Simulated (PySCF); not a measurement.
Gas-phase reaction: AlCH₃ + 6 C₃H₅ (allyl) ⇌ Al(CH₃)₃ + 4 C₄H₆ (cyclic)

Computed with PySCF and rigid-rotor harmonic-oscillator thermochemistry at 1 bar. † marks an energy on the PBE0/def2-TZVP geometry and frequencies; other levels use their own. CCSD(T) freezes the core. 6-31G* has spherical d functions here. Open shells (unrestricted): C₃H₅ (allyl) (multiplicity 2); the rest are closed-shell singlets. B3LYP is the form with VWN-RPA correlation. AlCH₃: computed as isolated molecules; such fragments, hydroxides, amides, oligomers or adducts are transient or little studied in the gas. CCSD(T) isn't extrapolated to the basis-set limit. Warning, spin contamination: C₃H₅ (allyl) (CCSD(T)/def2-SVP†).

```json
[
 {"level": "B3LYP/6-31G*", "ΔH°(298 K), kJ": "-502"},
 {"level": "CCSD(T)/def2-SVP†", "ΔH°(298 K), kJ": "…"},
 {"level": "M06-2X/def2-TZVP†", "ΔH°(298 K), kJ": "-627"},
 {"level": "PBE/def2-SVP", "ΔH°(298 K), kJ": "-611"},
 {"level": "PBE0/def2-SVP†", "ΔH°(298 K), kJ": "…"},
 {"level": "PBE0/def2-TZVP", "ΔH°(298 K), kJ": "…"},
 {"level": "r2SCAN/def2-TZVP†", "ΔH°(298 K), kJ": "-467"},
 {"level": "ωB97X-V/def2-TZVP†", "ΔH°(298 K), kJ": "…"}
]
```

### Question
What belongs in the gaps?

### Answer

- CCSD(T)/def2-SVP†, ΔH°(298 K), kJ: -577
- PBE0/def2-SVP†, ΔH°(298 K), kJ: -610
- PBE0/def2-TZVP, ΔH°(298 K), kJ: -572
- ωB97X-V/def2-TZVP†, ΔH°(298 K), kJ: -632
